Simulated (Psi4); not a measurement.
**UMP2/3ZaPa-NR (density fitting, density fitting for correlation) run of BNH2Cl (SMILES N[B]Cl)**

What is the vertical doublet–quartet gap of BNH2Cl at UMP2/3ZaPa-NR (density fitting, density fitting for correlation)? 

The results are computed with Psi4 1.11.

6 further runs of the same task are left out: 3 that didn't finish, 3 set aside as unsound or not needed.

## (1) The structure to begin with

BNH2Cl: 5 atoms, total charge 0, spin state doublet. As SMILES, `N[B]Cl`. Geometry: relaxed at PBE0-D4/def2-TZVP. This is one conformer, not always the lowest.

Bond lengths: N1–B2 1.376 Å, B2–Cl3 1.746 Å, N1–H4 1.005 Å, N1–H5 1.010 Å. Angles: N1–B2–Cl3 124.3°, B2–N1–H4 122.3°, B2–N1–H5 123.4°, H4–N1–H5 114.3°.

## (2) The energy at UMP2/3ZaPa-NR (density fitting, density fitting for correlation)

bclh2n.dat reads:

```
memory 1600 MB

molecule {
  0 2
  N
  B 1 r2
  Cl 2 r3 1 a3
  H 1 r4 2 a4 3 d4
  H 1 r5 4 a5 2 d5

  r2 = 1.376407
  r3 = 1.745904
  a3 = 124.34686
  r4 = 1.005235
  a4 = 122.25328
  d4 = 179.98145
  r5 = 1.010444
  a5 = 114.34434
  d5 = 179.99344
  no_reorient
  no_com
}

set basis 3ZaPa-NR
set reference uhf
set scf_type disk_df
set freeze_core true
set mp2_type df

e, wfn = energy("mp2", return_wfn=True)
print_variables()
```

Run with:

```console
$ psi4 -n 1 bclh2n.dat bclh2n.out
```

bclh2n.out, shortened:

```text
[...]
  Running in c1 symmetry.
[...]
  Nuclear repulsion =   77.618070041028588
[...]
  Multiplicity = 2
[...]
  Nalpha       = 16
  Nbeta        = 15
[...]
    Number of basis functions: 162
[...]
   @DF-UHF iter   1:  -539.77635066586527   -5.71345e-01   3.01017e-03 ADIIS/DIIS
[...]
   @DF-UHF iter  14:  -539.88630920328774   -2.06910e-11   8.85874e-09 DIIS
[...]
   @S^2 Observed:                7.566994253E-01
[...]
    Orbital Energies [Eh]
    ---------------------
    Alpha Occupied:
       1A   -104.825010     2A    -15.575098     3A    -10.554202
       4A     -8.022253     5A     -8.019778     6A     -8.019595
       7A     -7.670107     8A     -1.191461     9A     -1.103323
      10A     -0.730852    11A     -0.706540    12A     -0.589965
      13A     -0.503369    14A     -0.485700    15A     -0.434347
      16A     -0.343906
    Alpha Virtual:
      17A      0.025400    18A      0.044830    19A      0.058190
      20A      0.061190    21A      0.076633    22A      0.094206
      23A      0.130725    24A      0.136288    25A      0.152471
[...]
  @DF-UHF Final Energy:  -539.88630920328774
   => Energetics <=
    Nuclear Repulsion Energy =             77.6180700410285880
    One-Electron Energy =                -897.9111443982353649
    Two-Electron Energy =                 280.4067651539191388
    Total Energy =                       -539.8863092032877375
  UHF NO Occupations:
  HONO-2 :   14  A 1.9988662
  HONO-1 :   15  A 1.9982659
[...]
 Multipole Moments:
 ------------------------------------------------------------------------------------
     Multipole            Electronic (a.u.)      Nuclear  (a.u.)        Total (a.u.)
 ------------------------------------------------------------------------------------
 L = 1.  Multiply by 2.5417464519 to convert [e a0] to [Debye]
 Dipole X            :          0.0000663           -0.0001008           -0.0000345
 Dipole Y            :         -1.0948636            1.3281454            0.2332818
 Dipole Z            :          3.4921398           -4.5033510           -1.0112112
 Magnitude           :                                                    1.0377710
[...]
```

It took 6 s on 1 thread of Intel Xeon 6975P-C (Granite Rapids), shared host; peak memory 0.38 GiB.

## (3) The quartet, same level

input.in reads:

```
memory 1600 mb

molecule {
  0 4
  N     -0.334000     0.412100    -0.256700
  B     -0.098400    -0.544600     0.704400
  Cl     1.343200    -1.526200     0.784600
  H     -1.176700     0.959900    -0.273100
  H      0.315800     0.625100    -1.000600
  no_reorient
  no_com
}

set {
  basis 3ZaPa-NR
  reference uhf
  scf_type disk_df
  freeze_core true
  mp2_type df
  maxiter 100
  soscf true
  soscf_start_convergence 0.001
}

result, w = energy('mp2', return_wfn=True)
```

Run with:

```console
$ psi4 -i input.in -o input.out -n 1
```

input.out, shortened:

```text
[...]
  Running in c1 symmetry.
[...]
  Nuclear repulsion =   77.618076098494569
[...]
  Multiplicity = 4
[...]
  Nalpha       = 17
  Nbeta        = 14
[...]
    Number of basis functions: 162
[...]
   @DF-UHF iter   1:  -539.48797190393168   -2.82966e-01   3.22875e-03 ADIIS/DIIS
[...]
   @DF-UHF iter  25:  -539.68574580643576   -2.44427e-10   4.27222e-09 SOSCF, nmicro=conv
[...]
   @S^2 Observed:                3.767241930E+00
[...]
    Orbital Energies [Eh]
    ---------------------
    Alpha Occupied:
       1A   -104.788483     2A    -15.730174     3A    -10.516701
       4A     -7.984343     5A     -7.983603     6A     -7.982037
       7A     -7.600417     8A     -1.353862     9A     -1.070960
      10A     -0.832117    11A     -0.825889    12A     -0.707601
      13A     -0.567257    14A     -0.463306    15A     -0.453111
      16A     -0.321690    17A     -0.205761
    Alpha Virtual:
      18A      0.005592    19A      0.032592    20A      0.061682
      21A      0.071089    22A      0.080323    23A      0.091026
      24A      0.110337    25A      0.133584    26A      0.142451
[...]
  @DF-UHF Final Energy:  -539.68574580643576
   => Energetics <=
    Nuclear Repulsion Energy =             77.6180760984945692
    One-Electron Energy =                -897.4938335732563246
    Two-Electron Energy =                 280.1900116683258943
    Total Energy =                       -539.6857458064357616
  UHF NO Occupations:
  HONO-2 :   15  A 1.0000000
  HONO-1 :   16  A 1.0000000
[...]
 Multipole Moments:
 ------------------------------------------------------------------------------------
     Multipole            Electronic (a.u.)      Nuclear  (a.u.)        Total (a.u.)
 ------------------------------------------------------------------------------------
 L = 1.  Multiply by 2.5417464519 to convert [e a0] to [Debye]
 Dipole X            :        -36.9439071           36.1759721           -0.7679350
 Dipole Y            :         47.6405375          -45.7289156            1.9116219
 Dipole Z            :        -27.7547690           26.0585674           -1.6962016
 Magnitude           :                                                    2.6685431
[...]
```

Run time: 37 s. Hardware: 1 thread of Intel Xeon 6975P-C (Granite Rapids), shared host; peak memory 0.39 GiB.

## (4) Outcome

At UMP2/3ZaPa-NR (density fitting, density fitting for correlation), 7 core orbitals frozen:

| quantity | value |
| --- | --- |
| doublet: total energy | -540.36723 Eh |
| doublet: HOMO energy (Hartree–Fock orbitals) (highest over α and β) | -9.36 eV |
| doublet: LUMO energy (Hartree–Fock orbitals) (lowest over α and β) | 0.59 eV |
| doublet: correlation energy (7 core orbitals frozen) | -480.9 mEh |
| doublet: ⟨S²⟩ of the reference determinant | 0.757 |
| quartet: total energy | -540.12138 Eh |
| quartet: HOMO energy (Hartree–Fock orbitals) (highest over α and β) | -5.60 eV |
| quartet: LUMO energy (Hartree–Fock orbitals) (lowest over α and β) | -1.03 eV |
| quartet: correlation energy (7 core orbitals frozen) | -435.6 mEh |
| quartet: ⟨S²⟩ of the reference determinant | 3.767 |
| vertical energy of the quartet above the doublet | 6.690 eV |

**Reading.** At this shape the quartet lies 6.69 eV (645 kJ/mol) above the doublet.
